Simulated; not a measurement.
We consider Sb2S3 (Pnma, No. 62), described by r²SCAN (plane waves, PAW).

Input:

Input:
```yaml
crystal:
  lattice:
    - [3.792779354, 0.0, 0.0]
    - [0.0, 11.2522297853, 0.0]
    - [0.0, 0.0, 11.6794665949]
  atoms:
    - { symbol: Sb, position: [0.25, 0.1735739708, 0.9653082204] }
    - { symbol: Sb, position: [0.25, 0.3264260292, 0.4653082204] }
    - { symbol: Sb, position: [0.75, 0.8264260292, 0.0346917796] }
    - { symbol: Sb, position: [0.75, 0.6735739708, 0.5346917796] }
    - { symbol: Sb, position: [0.25, 0.9660581907, 0.642263605] }
    - { symbol: Sb, position: [0.25, 0.5339418093, 0.142263605] }
    - { symbol: Sb, position: [0.75, 0.0339418093, 0.357736395] }
    - { symbol: Sb, position: [0.75, 0.4660581907, 0.857736395] }
    - { symbol: S, position: [0.25, 0.1878417408, 0.3004068542] }
    - { symbol: S, position: [0.25, 0.3121582592, 0.8004068542] }
    - { symbol: S, position: [0.75, 0.8121582592, 0.6995931458] }
    - { symbol: S, position: [0.75, 0.6878417408, 0.1995931458] }
    - { symbol: S, position: [0.25, 0.8798504013, 0.4520568033] }
    - { symbol: S, position: [0.25, 0.6201495987, 0.9520568033] }
    - { symbol: S, position: [0.75, 0.1201495987, 0.5479431967] }
    - { symbol: S, position: [0.75, 0.3798504013, 0.0479431967] }
    - { symbol: S, position: [0.25, 0.5620410775, 0.6244117258] }
    - { symbol: S, position: [0.25, 0.9379589225, 0.1244117258] }
    - { symbol: S, position: [0.75, 0.4379589225, 0.3755882742] }
    - { symbol: S, position: [0.75, 0.0620410775, 0.8755882742] }
basis:
  ecutwfc: 560
  ecutrho_ratio: 4
  xc_grid: 3
kpoints:
  mp_grid: { grid: [10, 4, 4] }
hamiltonian:
  xc: r2scan
  dispersion: none
  pseudopotentials: { kind: paw }
scf:
  occupations: { method: fermi_dirac, width: 0.01 }
output:
  forces: true
  stress: true
  eigenvalues: true
relax:
  f_tol: 0.004
  escape_saddle: false
  max_steps: 80
  cell: { stress_tol: 0.02, fix: [volume] }
```

Excerpt of the program's output:

```
Relaxation: its limit of steps is 80 (relax.max_steps)
Crystal: 20 atoms, lattice volume = 498.447 Å³
Basis set: ecut = 560 eV, 15017 PW (Γ), exchange–correlation on 90×270×288 points (27 copies of the dense FFT grid, shifted against one another)
Bands: 116, of which v1, the nominal top of the filled ones, is band 96 counted from 1 (95 counted from 0)
Symmetry: 8 space group operations
Space group: Pnma (ITA 62), of the structure as read, at distance tolerance 7.9e-5 Å
k-points: 54 of 160
Functional: x = r2scan, c = r2scan; τ floored in thin density (d = 2e-4 eV/Å³)
SCF iter   1: F=—  HF=-62868.525194 eV  |F-HF|=—  |Δ(HF+E_count)|=         —  Δρ=5.37e-3  dr2=1.13e-1  dr2_τ=9.72e-2
SCF iter   2: F=—  HF=-62868.695709 eV  |F-HF|=—  |Δ(HF+E_count)|=   1.71e-1  Δρ=3.00e-3  dr2=3.79e-2  dr2_τ=7.04e-4
  ...
SCF 1 converged in 8 iterations: F = -62868.694959 eV  dr2 = 9.73e-9
Crystal: 20 atoms, lattice volume = 498.447 Å³
Basis set: ecut = 560 eV, 15041 PW (Γ), exchange–correlation on 90×270×288 points (27 copies of the dense FFT grid, shifted against one another)
Initial density: handed on by an earlier stage of this run
  ...
E sigma→0 (E₀):  -62868.827843 eV
Fermi energy:    7.559933 eV
--- Forces (eV/Å), atoms counted from 1 ---
  atom   1  Sb    -0.00000000    -0.00010670    -0.00034531
  atom   2  Sb     0.00000000     0.00010670    -0.00034531
  atom   3  Sb     0.00000000     0.00010670     0.00034531
  atom   4  Sb     0.00000000    -0.00010670     0.00034531
  atom   5  Sb     0.00000000    -0.00024202     0.00230247
  atom   6  Sb    -0.00000000     0.00024202     0.00230247
  atom   7  Sb    -0.00000000     0.00024202    -0.00230247
  atom   8  Sb     0.00000000    -0.00024202    -0.00230247
  atom   9  S     -0.00000000    -0.00205549     0.00114868
  atom  10  S      0.00000000     0.00205549     0.00114868
  atom  11  S      0.00000000     0.00205549    -0.00114868
  atom  12  S     -0.00000000    -0.00205549    -0.00114868
  atom  13  S      0.00000000    -0.00066632     0.00130862
  atom  14  S     -0.00000000     0.00066632     0.00130862
  atom  15  S     -0.00000000     0.00066632    -0.00130862
  atom  16  S      0.00000000    -0.00066632    -0.00130862
  atom  17  S      0.00000000    -0.00047894     0.00163427
  atom  18  S      0.00000000     0.00047894     0.00163427
  atom  19  S      0.00000000     0.00047894    -0.00163427
  atom  20  S     -0.00000000    -0.00047894    -0.00163427
--- Stress (GPa, compression-positive) ---
        0.833739       0.000000      -0.000000
        0.000000       0.832638       0.000000
       -0.000000       0.000000       0.829657
  P = ⅓ Tr σ = 0.8320 GPa (8.320 kbar)
```

The cell is one volume of an energy–volume scan, off the minimum.

The PAW data were made under PBE.

Note: the relaxation could not lower the start's symmetry, so the cell can be a saddle point above a distorted one.

The program is an electronic-structure code.
